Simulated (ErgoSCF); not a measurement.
# C2F2 (SMILES FC#CF) at 6 levels

We compute a comparison of 6 runs (HF/STO-3G, HF/3-21G, HF/def2-SVP, BLYP/6-31G*, PBE/6-31G**, PBE0/def2-SVP) of C2F2. 

The results are computed with ErgoSCF 3.8.

## 1. Starting point

The species is C2F2 (4 atoms), meant as a singlet with charge 0. As SMILES, `FC#CF`. The shape is that of a PBE0-D4/def2-TZVP optimisation.

Bond lengths: F1–C2 1.277 Å, C2–C3 1.184 Å, C3–F4 1.277 Å. Angles: F1–C2–C3 180.0°, C2–C3–F4 180.0°.

## 2. A single-point energy at HF/STO-3G (run 1)

File run.inp:

```
set_nthreads("env")
molecule_inline Angstrom
F  -0.136400 0.128000 1.852800
C  -0.033700 0.030200 0.583200
C  0.061400 -0.060400 -0.593400
F  0.164100 -0.158200 -1.863000
EOF
charge = 0
scf.max_number_of_iterations = 120
scf.use_diagonalization = 1
scf.output_mulliken_pop = 1
tmpdir = "."
basis = "STO-3G"
run "HF"
```

The basis set STO-3G is read from a file made from the Basis Set Exchange's data (not shown).

Launch:

```
$ ergo < run.inp
```

Output:

```text
[...]
INSC SCF_general constructor, number of basis functions: 20
[...]
INSC Energy   1 =       -238.09680569586
[...]
INDE E_LUMO =          0.41118448506
[...]
INSC Energy   9 =       -270.74551184017  ( diff     -0.000000000020805 )
[...]
RESC CONVERGED after   9 iterations.
RESC FINAL ENERGY:       -270.74551184017
[...]
INSC SCF: dipole_moment_x [atomic units] =      -0.00000000
INSC SCF: dipole_moment_y [atomic units] =       0.00000000
INSC SCF: dipole_moment_z [atomic units] =       0.00000000
[...]
```

Run time: 0.97 s. Hardware: 1 thread of Arm Neoverse V1, shared host; peak memory 0.26 GiB.

## 3. A single-point energy at HF/3-21G (run 2)

File run.inp:

```
set_nthreads(1)
molecule_inline Angstrom
F  -0.136400 0.128000 1.852800
C  -0.033700 0.030200 0.583200
C  0.061400 -0.060400 -0.593400
F  0.164100 -0.158200 -1.863000
EOF
scf.max_number_of_iterations = 120
tmpdir = "."
scf.use_diagonalization = 1
scf.output_mulliken_pop = 1
basis = "3-21G"
run "HF"
```

The basis set 3-21G is read from a file made from the Basis Set Exchange's data (not shown).

Launch:

```
$ ergo < run.inp
```

Output:

```text
[...]
INSC SCF_general constructor, number of basis functions: 36
[...]
INSC Energy   1 =       -178.81448544584
[...]
INDE E_LUMO =          0.24900843052
[...]
INSC Energy  11 =       -272.97629830521  ( diff     -0.000000000001364 )
[...]
RESC CONVERGED after  11 iterations.
RESC FINAL ENERGY:       -272.97629830521
[...]
INSC SCF: dipole_moment_x [atomic units] =      -0.00000000
INSC SCF: dipole_moment_y [atomic units] =       0.00000000
INSC SCF: dipole_moment_z [atomic units] =       0.00000000
[...]
```

It took 1.2 s on 1 thread of Arm Neoverse V1, shared host; peak memory 0.26 GiB.

## 4. The energy at HF/def2-SVP (run 3)

File input.ego:

```
set_nthreads("env")
scf.use_diagonalization = 1
tmpdir = "."
scf.output_mulliken_pop = 1
spin_polarization = 0
basis = "def2-SVP"
scf.max_number_of_iterations = 120
molecule_inline Angstrom
F     -0.136400     0.128000     1.852800
C     -0.033700     0.030200     0.583200
C      0.061400    -0.060400    -0.593400
F      0.164100    -0.158200    -1.863000
EOF
run "HF"
```

The basis set def2-SVP is read from a file made from the Basis Set Exchange's data (not shown).

Launch:

```
$ ergo input.ego
```

Output:

```text
[...]
INSC SCF_general constructor, number of basis functions: 56
[...]
INSC Energy   1 =       -124.64003601643
[...]
INDE E_LUMO =          0.23162554091
[...]
INSC Energy  16 =       -274.24380270609  ( diff     -0.000000000002387 )
[...]
RESC CONVERGED after  16 iterations.
RESC FINAL ENERGY:       -274.24380270609
[...]
INSC SCF: dipole_moment_x [atomic units] =       0.00000000
INSC SCF: dipole_moment_y [atomic units] =       0.00000000
INSC SCF: dipole_moment_z [atomic units] =      -0.00000000
[...]
```

Run time: 8.7 s. Hardware: 1 thread of Arm Neoverse V1, shared host; peak memory 0.26 GiB.

Runs 4 to 5 aren't shown in full; the table further down has their settings and results.

## 5. The energy at PBE0/def2-SVP (run 6)

File run.inp:

```
set_nthreads(1)
tmpdir = "."
scf.use_diagonalization = 1
basis = "def2-SVP"
XC.radint = 1e-11
scf.max_number_of_iterations = 120
XC.sparse_mode = 0
scf.output_mulliken_pop = 1
XC.angint = 41
molecule_inline Angstrom
F       -0.136400       0.128000       1.852800
C       -0.033700       0.030200       0.583200
C        0.061400      -0.060400      -0.593400
F        0.164100      -0.158200      -1.863000
EOF
run "PBE0"
```

The basis set def2-SVP is read from a file made from the Basis Set Exchange's data (not shown).

Launch:

```
$ ergo run.inp
```

Output:

```text
[...]
INDF Weighted mixed functional:
[...]
INSC Energy   1 =       -131.72780325492
[...]
INDE E_LUMO =          0.05861885147
[...]
INSC Energy  15 =       -275.25861975745  ( diff     -0.000000000005912 )
[...]
RESC CONVERGED after  15 iterations.
RESC FINAL ENERGY:       -275.25861975745
[...]
INSC SCF: dipole_moment_x [atomic units] =      -0.00000000
INSC SCF: dipole_moment_y [atomic units] =       0.00000000
INSC SCF: dipole_moment_z [atomic units] =      -0.00000000
[...]
```

Run time: 11 s. Hardware: 1 thread of Arm Neoverse V1, shared host; peak memory 0.26 GiB.

## 6. All runs side by side

| run | level | integration grid | radint | energy (Eh) | dipole moment (D) | wall time |
| --- | --- | --- | --- | --- | --- | --- |
| 1 | HF/STO-3G | – | – | -270.745512 | 0.00 | 0.97 s |
| 2 | HF/3-21G | – | – | -272.976298 | 0.00 | 1.2 s |
| 3 | HF/def2-SVP | – | – | -274.243803 | 0.00 | 8.7 s |
| 4 | BLYP/6-31G* (spherical functions) | Turbo | 1e-11 | -275.698400 | 0.00 | 11 s |
| 5 | PBE/6-31G** (spherical functions) | Turbo | 1e-11 | -275.458601 | 0.00 | 6.9 s |
| 6 | PBE0/def2-SVP | Turbo | 1e-11 | -275.258620 | 0.00 | 11 s |

## 7. Outcome

| quantity | value |
| --- | --- |
| run 6: total energy | -275.25862 Eh |
| run 6: dipole moment | 0.00 D |

What this shows: Totals of different functionals can't be ranked against each other. In run 1 the basis is minimal, so the values are rough. All runs together took 39 s, the longest 11 s.
